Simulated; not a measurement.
Strength of the S–H bond: C3H8S → C3H7S + H

Species: C3H8S (2-propanethiol) `CC(C)S`, singlet; C3H7S `CC(C)[S]`, doublet; H atom, doublet. 

Shapes, held fixed at every level: PBE0-D4/def2-TZVP. Flexible molecules stand in one conformer, not always the lowest. Programs: an electronic-structure code. The zero-point and thermal change to 298 K, harmonic and unscaled (PBE0-D4/def2-TZVP), is -20.5 kJ/mol.

Problem. Estimate ΔH(298 K) of this reaction.

Solution. The highest level, CCSD(T)/CBS estimate, gives ΔH(298 K) = +371.4 kJ/mol; the levels span +254.9 to +371.4. The column of differences is taken from that level and isn't an error. Hartree–Fock misses the correlation of the pair that is broken and comes out low. No measured value is set beside it here. Open shells run unrestricted unless RO is named. The CBS estimate extrapolates MP2 from def2-TZVPP and def2-QZVPP and adds CCSD(T) − MP2 in the triple-zeta set, cores frozen.

| level | kind | ΔH(298 K) (kJ/mol) | less CCSD(T)/CBS estimate |
| --- | --- | --- | --- |
| HF/def2-SVP | Hartree–Fock | +254.9 | -116.5 |
| HF/def2-TZVPP | Hartree–Fock | +257.4 | -114.0 |
| r2SCAN-D4/def2-TZVPP | meta-GGA | +356.3 | -15.1 |
| B3LYP-D4/def2-TZVPP | global hybrid | +359.7 | -11.7 |
| wB97M-V/def2-TZVPP | range-separated hybrid | +368.3 | -3.1 |
| MP2/def2-SVP | perturbation theory | +340.6 | -30.8 |
| CCSD(T)/def2-TZVPP | coupled cluster or CI | +361.5 | -9.9 |
| CCSD(T)/CBS estimate | coupled cluster or CI | +371.4 | 0.0 |

Time and hardware: 19 of the runs behind this (inputs of 11 to 12 atoms) took 2.4 s to 18 min of wall time each (median 12 s), on 4 threads of Arm Neoverse V1 or Intel Xeon Platinum 8488C (where recorded). For example: r2SCAN-D4/def2-TZVPP single point (3 runs), 2.6 to 22 s each; CCSD(T)/def2-TZVPP single point (4 runs), 59 s to 18 min each. Each time covers all that its run computed. Some hosts were shared, so the times are rough. The program was a development build.
